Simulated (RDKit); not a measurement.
# C2H4O2S (SMILES O=COCS) at 3 levels

Wanted: a comparison of 3 runs (MMFF94, UFF, extended Hückel) of C2H4O2S. The job is set up through a Python script.

Program for the calculation: RDKit 2026.09.1.

1 further run of the same task is left out (set aside as unsound or not needed).

## 1. The structure to begin with

C2H4O2S has 9 atoms, charge 0, and is taken as a singlet. As SMILES, `O=COCS`. The shape is that of a GFN2-xTB optimisation. This is one conformer, not always the lowest.

Bond lengths: O1–C2 1.191 Å, C2–O3 1.331 Å, O3–C4 1.413 Å, C4–S5 1.822 Å, C2–H6 1.102 Å, C4–H7 1.094 Å, C4–H8 1.090 Å, S5–H9 1.332 Å. Some angles: O1–C2–O3 126.7°, C2–O3–C4 117.8°, O3–C4–S5 111.3°, O1–C2–H6 125.2°, O3–C2–H6 108.0°, O3–C4–H7 110.5°, O3–C4–H8 107.9°, S5–C4–H7 106.3°, S5–C4–H8 109.4°, C4–S5–H9 95.9°.

## 2. The energy at MMFF94 (run 1)

Contents of mol.xyz:

```xyz
9

O     -1.854180     0.913960     0.529190
C     -1.586710    -0.165660     0.103600
O     -0.372640    -0.701680    -0.002200
C      0.733210     0.092300     0.375550
S      1.595480     0.762500    -1.082700
H     -2.318570    -0.903920    -0.260790
H      0.403830     0.955770     0.960150
H      1.418500    -0.536410     0.944150
H      1.981080    -0.416860    -1.566950
```

Contents of job.py:

```python
# MMFF94 energy with RDKit
import json
import numpy as np
from rdkit import Chem
from rdkit.Chem import AllChem
from rdkit.Chem import rdDetermineBonds

molecule = Chem.MolFromXYZFile("mol.xyz")
rdDetermineBonds.DetermineBonds(molecule, charge=0)
print("perceived SMILES:", Chem.MolToSmiles(Chem.RemoveHs(molecule)))
symbols = [a.GetSymbol() for a in molecule.GetAtoms()]
start = molecule.GetConformer().GetPositions().copy()

props = AllChem.MMFFGetMoleculeProperties(molecule, mmffVariant="MMFF94")
ff = AllChem.MMFFGetMoleculeForceField(molecule, props)
e = ff.CalcEnergy()
g = np.array(ff.CalcGrad()).reshape(-1, 3)
print(f"MMFF94 energy {e:.5f} kcal/mol, gradient norm {np.linalg.norm(g):.4f} kcal/mol/angstrom")
print("atom  type  charge   gradient")
for i, a in enumerate(symbols):
    print(f"{a:<2}{i + 1:<3} {props.GetMMFFAtomType(i):4d} {props.GetMMFFPartialCharge(i):8.4f}  " + " ".join(f"{c:9.4f}" for c in g[i]))
names = ["Bond", "Angle", "StretchBend", "Oop", "Torsion", "VdW", "Ele"]
terms = []
for name in names:
    for other in names:
        getattr(props, f"SetMMFF{other}Term")(other == name)
    terms.append(AllChem.MMFFGetMoleculeForceField(molecule, props).CalcEnergy())
    print(f"{name:<12} {terms[-1]:11.5f} kcal/mol")
json.dump(dict(symbols=symbols, start=start.tolist(), energy=e, gradient=g.tolist(), charges_other=[props.GetMMFFPartialCharge(i) for i in range(len(symbols))], atom_types=[str(props.GetMMFFAtomType(i)) for i in range(len(symbols))], energy_term_names=names, energy_terms=terms), open("results.json", "w"))
```

Run with:

```bash
$ python job.py
```

The log of the run:

```text
perceived SMILES: O=COCS
MMFF94 energy -19.96671 kcal/mol, gradient norm 82.1792 kcal/mol/angstrom
atom  type  charge   gradient
O 1      7  -0.5700    17.0851  -51.2396  -19.6055
C 2      3   0.6600     0.3291   42.0769   16.0284
O 3      6  -0.4300   -10.3355   24.8891   11.7627
C 4      1   0.5100     1.3119  -18.8458    4.4530
S 5     15  -0.4100     0.5826    0.6735   -3.9075
H 6      5   0.0600     1.7170   -1.5506   -0.2352
H 7      5   0.0000    -7.9194    2.1884   -7.1112
H 8      5   0.0000    -1.9365   -2.4116   -3.3592
H 9     71   0.1800    -0.8343    4.2198    1.9746
Bond             1.29887 kcal/mol
Angle            2.28587 kcal/mol
StretchBend     -0.46339 kcal/mol
Oop              0.00402 kcal/mol
Torsion          0.40520 kcal/mol
VdW              4.38350 kcal/mol
Ele            -27.88078 kcal/mol
```

Run time: 0.2 s. Hardware: 1 thread of Arm Neoverse V1, shared host.

## 3. A single-point energy at UFF (run 2)

Contents of mol.sdf:

```

     RDKit          3D

  9  8  0  0  0  0  0  0  0  0999 V2000
   -1.8542    0.9140    0.5292 O   0  0  0  0  0  0  0  0  0  0  0  0
   -1.5867   -0.1657    0.1036 C   0  0  0  0  0  0  0  0  0  0  0  0
   -0.3726   -0.7017   -0.0022 O   0  0  0  0  0  0  0  0  0  0  0  0
    0.7332    0.0923    0.3756 C   0  0  0  0  0  0  0  0  0  0  0  0
    1.5955    0.7625   -1.0827 S   0  0  0  0  0  0  0  0  0  0  0  0
   -2.3186   -0.9039   -0.2608 H   0  0  0  0  0  0  0  0  0  0  0  0
    0.4038    0.9558    0.9602 H   0  0  0  0  0  0  0  0  0  0  0  0
    1.4185   -0.5364    0.9442 H   0  0  0  0  0  0  0  0  0  0  0  0
    1.9811   -0.4169   -1.5670 H   0  0  0  0  0  0  0  0  0  0  0  0
  2  1  2  0
  3  2  1  0
  4  3  1  0
  5  4  1  0
  6  2  1  0
  7  4  1  0
  8  4  1  0
  9  5  1  0
M  END
$$$$
```

Contents of ff.py:

```python
# UFF energy with RDKit
import json
import numpy as np
from rdkit import Chem
from rdkit.Chem import AllChem

mol = Chem.MolFromMolFile("mol.sdf", removeHs=False)
symbols = [a.GetSymbol() for a in mol.GetAtoms()]
start = mol.GetConformer().GetPositions().copy()

ff = AllChem.UFFGetMoleculeForceField(mol)
e = ff.CalcEnergy()
g = np.array(ff.CalcGrad()).reshape(-1, 3)
print(f"UFF energy {e:.5f} kcal/mol, gradient norm {np.linalg.norm(g):.4f} kcal/mol/angstrom")
json.dump(dict(symbols=symbols, start=start.tolist(), energy=e, gradient=g.tolist()), open("results.json", "w"))
```

Run with:

```bash
$ python ff.py
```

The log of the run:

```text
UFF energy 20.54821 kcal/mol, gradient norm 241.1673 kcal/mol/angstrom
```

It took 0.2 s on 1 thread of Arm Neoverse V1, shared host.

## 4. Energy and one-electron properties at extended Hückel (run 3)

mol.xyz is that of step 2.

Contents of job.py:

```python
# eht eht with RDKit
import json
import numpy as np
from rdkit import Chem
from rdkit.Chem import AllChem
from rdkit.Chem import rdDetermineBonds
from rdkit.Chem import rdEHTTools

mol = Chem.MolFromXYZFile("mol.xyz")
symbols = [a.GetSymbol() for a in mol.GetAtoms()]
start = mol.GetConformer().GetPositions().copy()

ok, res = rdEHTTools.RunMol(mol, keepOverlapAndHamiltonianMatrices=True)
if not ok:
    raise RuntimeError("the extended Hueckel run failed")
eps = np.array(res.GetOrbitalEnergies())
nel = res.numElectrons
homo = (nel + 1) // 2 - 1
print(f"{res.numOrbitals} orbitals, {nel} valence electrons, sum of one-electron energies {res.totalEnergy:.4f} eV")
for i in range(max(0, homo - 5), min(len(eps), homo + 6)):
    print(f"{i + 1:4d} {eps[i]:10.4f} eV", "(HOMO)" if i == homo else "(LUMO)" if i == homo + 1 else "")
q = np.array(res.GetAtomicCharges())
print("Mulliken charges:", " ".join(f"{a}{i + 1}={c:+.3f}" for i, (a, c) in enumerate(zip(symbols, q))))
op = res.GetReducedOverlapPopulationMatrix()
pairs = [(k, i, op[i * (i + 1) // 2 + k]) for i in range(len(symbols)) for k in range(i) if abs(op[i * (i + 1) // 2 + k]) > 0.1]
print("reduced overlap populations above 0.1")
for k, i, p in pairs:
    print(f"  {symbols[k]}{k + 1}-{symbols[i]}{i + 1} {p:7.3f}")
json.dump(dict(symbols=symbols, start=start.tolist(), energy=res.totalEnergy * 23.060548, homo=eps[homo], lumo=eps[homo + 1] if homo + 1 < len(eps) else None, orbital_energies=eps.round(4).tolist(), charges_mulliken=q.tolist(), bond_orders=[[k + 1, i + 1, round(p, 4)] for k, i, p in pairs], nel=nel), open("results.json", "w"))
```

Run with:

```bash
$ python job.py
```

The log of the run:

```text
24 orbitals, 30 valence electrons, sum of one-electron energies -555.8041 eV
  10   -14.8878 eV
  11   -14.4359 eV
  12   -14.1718 eV
  13   -13.8297 eV
  14   -12.3000 eV
  15   -10.8536 eV (HOMO)
  16    -8.6749 eV (LUMO)
  17    -0.9223 eV
  18     0.7656 eV
  19     5.2160 eV
  20     6.3841 eV
Mulliken charges: O1=-1.038 C2=+1.245 O3=-0.641 C4=+0.361 S5=+0.081 H6=+0.012 H7=+0.012 H8=+0.005 H9=-0.038
reduced overlap populations above 0.1
  O1-C2   0.985
  C2-O3   0.755
  O3-C4   0.557
  C4-S5   0.680
  C2-H6   0.788
  C4-H7   0.800
  C4-H8   0.799
  S5-H9   0.729
```

It took 0.2 s on 1 thread of Arm Neoverse V1, shared host.

Atomic charges (e):

```
atom  Mulliken
  O1    -1.038
  C2    +1.245
  O3    -0.641
  C4    +0.361
  S5    +0.081
  H6    +0.012
  H7    +0.012
  H8    +0.005
  H9    -0.038
```

## 5. Overview of the runs

```
run            level        task  energy (Eh)  largest force (eV/Å)  wall time
  1           MMFF94      energy    -0.031819                 2.492      0.2 s
  2              UFF      energy     0.032746                 8.136      0.2 s
  3  extended Hückel  properties   -20.425424                     –      0.2 s
```

## 6. Outcome

| quantity | value |
| --- | --- |
| run 3: sum of orbital energies | -20.42542 Eh |
| run 3: HOMO energy | -10.85 eV |
| run 3: LUMO energy | -8.67 eV |
| run 3: HOMO–LUMO gap | 2.18 eV |

Force-field and semi-empirical energies have zeros of their own, so their totals don't compare. All runs together took 0.6 s, the longest 0.2 s.
